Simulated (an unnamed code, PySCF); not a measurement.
Cohesive energy (eV/atom) of a set of elemental solids other than molecular ones (24 solids), computed with PBE (unnamed code, PySCF; the runs differ in potentials, basis or settings) and with r²SCAN0 (unnamed code, PAW). The set holds measured phases with no doubt noted on the run or the magnetic state but for the caveats below. 21 more of the class have both values but aren't in it, for one of these reasons: built or high-temperature cells, doubts on the run or the magnetic state, unlike cells, values of zero, layered or molecular crystals. Solids without a value at one level (not run, failed, or a magnetic order lost), or held back for tests, aren't counted.

All rows, in order of the shift (worked out from unrounded values):

| solid | PBE | r²SCAN0 | shift (eV/atom) |
|---|---|---|---|
| fcc Pb | 2.95 | 2.61 | -0.33 |
| diamond | 7.72 | 7.40 | -0.31 |
| fcc Cu | 3.52 | 3.28 | -0.25 |
| white tin (β-Sn) | 3.13 | 2.99 | -0.14 |
| bcc Cs | 0.71 | 0.64 | -0.07 |
| bcc Li | 1.61 | 1.54 | -0.07 |
| bcc Rb | 0.77 | 0.71 | -0.06 |
| bcc K | 0.87 | 0.81 | -0.06 |
| hcp Tl | 2.01 | 1.96 | -0.05 |
| bcc Na | 1.08 | 1.04 | -0.05 |
| body-centred tetragonal In | 2.32 | 2.30 | -0.02 |
| fcc Ca | 1.91 | 1.90 | -0.01 |
| hcp Be | 3.73 | 3.75 | +0.02 |
| grey tin (α-Sn) | 3.17 | 3.20 | +0.03 |
| fcc Sr | 1.61 | 1.64 | +0.03 |
| fcc Ag | 2.53 | 2.58 | +0.05 |
| fcc Al | 3.43 | 3.49 | +0.06 |
| diamond-structure Ge | 3.73 | 3.80 | +0.07 |
| fcc Au | 3.05 | 3.12 | +0.07 |
| diamond-structure Si | 4.49 | 4.59 | +0.10 |
| α-phase Ga | 2.63 | 2.74 | +0.12 |
| hcp Mg | 1.50 | 1.65 | +0.15 |
| hcp Zn | 1.11 | 1.37 | +0.26 |
| hcp Cd | 0.75 | 1.03 | +0.29 |

The shift from PBE to r²SCAN0 has a median of 0.00 eV/atom, and eight in ten lie between -0.21 eV/atom and +0.14 eV/atom; r²SCAN0 is the larger in 12 and the smaller in 12 of 24.

The unnamed code's runs of these crystals have no spin polarisation.

Spin–orbit coupling is left out, also for the solids with elements from indium on (body-centred tetragonal In, white tin (β-Sn), grey tin (α-Sn), hcp Tl, bcc Cs, fcc Pb, fcc Au); its size isn't shown.

Exact exchange on metals is sensitive to the k mesh.

Free atoms are spin-polarised, in the lowest state found; at levels without +SOC their spin–orbit coupling is left out. The solid named is at each level's own relaxed cell; a reference phase can be a single point on another level's cell. Caveats: the cell is over a tenth larger than the published one: the level's own overestimate first of all, though another phase or state, or a fault of the published cell, is possible (PBE: hcp Tl). The unnamed code's density-functional and Hartree–Fock values are scalar-relativistic unless marked +SOC, with PAW data made under PBE.
